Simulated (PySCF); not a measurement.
Isomers of C3H9N. Isolated molecules, 0 K electronic values unless said otherwise. One relaxed conformer stands for each flexible species; it need not be the lowest. Strings in code marks are SMILES.

All values below come from PySCF 2.14.0 with PBE-D3(BJ)/def2-TZVP // B3LYP-D3(BJ)/def2-TZVP. Delta-SCF ions had no search for a lower state. Excitations are Tamm–Dancoff values on a coarser integration grid. The basis has no diffuse functions, so Rydberg states are missing or too high.

| species | HOMO–LUMO gap (eV) | LUMO (eV) | vertical ionisation energy (Delta-SCF) (eV) | T1 excitation (TDA) (eV) |
|---|---|---|---|---|
| `CN(C)C` | 5.15 | 0.39 | 8.19 | 5.06 |
| `CCNC` (C–C–N–C torsion 64°) | 5.20 | 0.39 | 8.39 | 5.09 |
| `CCCN` (C–C–C–N torsion -63°, C–C–N–H torsion 62°) | 5.52 | … | 8.99 | … |
| `CC(C)N` (C–C–N–H torsion 62°) | 5.53 | … | 9.05 | … |

### Question
Complete the blanks.

### Answer

- `CCCN` (C–C–C–N torsion -63°, C–C–N–H torsion 62°), LUMO (eV): 0.23
- `CCCN` (C–C–C–N torsion -63°, C–C–N–H torsion 62°), T1 excitation (TDA) (eV): 5.37
- `CC(C)N` (C–C–N–H torsion 62°), LUMO (eV): 0.22
- `CC(C)N` (C–C–N–H torsion 62°), T1 excitation (TDA) (eV): 5.40
